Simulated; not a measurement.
# Structure optimisation: protactinium, body-centred tetragonal

These are results of DFT, LDA (PW92), plane waves (420 eV) with PAW, scalar-relativistic, not measurements. The PAW files were generated under PBE, with cores re-solved for the functional.

k-point mesh 13×13×11, Fermi-Dirac smearing 0.1 eV, no spin polarisation. The volume is held at 95.0 % of the element's usual volume; shape and atoms relax.

Starting structure:

```
Pa
1.0
    -1.92919    1.92919    1.59152
     1.92919   -1.92919    1.59152
     1.92919    1.92919   -1.59152
Pa
1
Direct
  0.00000 0.00000 0.00000
```

Question: What cell and pressure does it end with?

Answer: C2/m (spin ignored) with a = 3.880 Å, c = 3.147 Å (c/a = 0.811), at -3.1 GPa.

Question: How much energy does the relaxation gain?

Answer: 2.8 meV per atom.

Path of the relaxation (the plane waves are chosen anew near the end, which can shift the energy a little):

| step | E − E(final) (meV/atom) | V (Å³/atom) | P (GPa) | max force (eV/Å) |
| --- | --- | --- | --- | --- |
| 0 | 2.76 | 23.693 | -3.14 | 0.000 |
| 1 | 2.32 | 23.693 | -3.09 | 0.000 |
| 2 | -0.01 | 23.693 | -3.13 | 0.000 |
| 3 | 0.00 | 23.693 | -3.13 | 0.000 |

The k-point mesh keeps fewer symmetry operations than the starting structure has, so the cell can leave it.

Cost: the run behind this took 16 s on 4 threads (processor not recorded). The program was a development build.
